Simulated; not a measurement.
Consider a test of scalar relativity of ClNa (unnamed code's Python interface).

Script `x2c.py`:
```python
# -*- coding: utf-8 -*-
import dft as az
import numpy as np


def main():
    geometry_ang = [
        ('Na', (-0.98, 0.3009, -0.5121)),
        ('Cl', (1.0095, -0.361, 0.5161)),
    ]
    geometry = az.Crystal.molecule()
    for symbol, xyz in geometry_ang:
        geometry = geometry.atom(symbol, xyz)

    calc = (
        geometry.calculation()
        .functional('b3lyp', dispersion='d4')
        .forces()
    )
    sets = {'none': 'cc-pVTZ', 'scalar': 'cc-pVTZ-DK'}
    found = {kind: calc.basis(gaussian=basis).pseudopotentials(relativity=kind).run(threads=1).report for kind, basis in sets.items()}
    for kind, each in found.items():
        dipole = 4.803205 * np.linalg.norm(each['charge_distribution']['dipole_moment_e_ang'])
        print(f'{kind:7s} E = {each["free_energy_ev"]:.4f} eV  dipole {dipole:.3f} D  largest force component {np.abs(each["forces_ev_ang"]).max():.4f} eV/A')
    print(f'relativity lowers the total energy by {found["none"]["free_energy_ev"] - found["scalar"]["free_energy_ev"]:.3f} eV')


if __name__ == '__main__':
    main()
```

What does scalar relativity change in the total energy and in the dipole?

The total moves by -44.4 eV, nearly all in the cores, and the dipole from 8.52 to 8.50 D.

The output:

```console
$ python x2c.py
none    E = -16942.3083 eV  dipole 8.517 D  largest force component 0.2671 eV/A
scalar  E = -16986.6987 eV  dipole 8.499 D  largest force component 0.2626 eV/A
relativity lowers the total energy by 44.390 eV
```

Caveats:
- Total energies depend on the basis set; only differences at equal settings carry meaning.
- The geometry is a force-field or estimated start, not a minimum of this method. The basis set changes with the Hamiltonian (a set recontracted for scalar relativity), and most of the change in the total lies in the cores.
- b3lyp holds the VWN-RPA fit, as in Gaussian; the form of ORCA and Turbomole is b3lyp5.
- Finished in 4 s on 1 thread of Arm Neoverse V1, with other jobs on the host, peak memory 0.19 GiB.
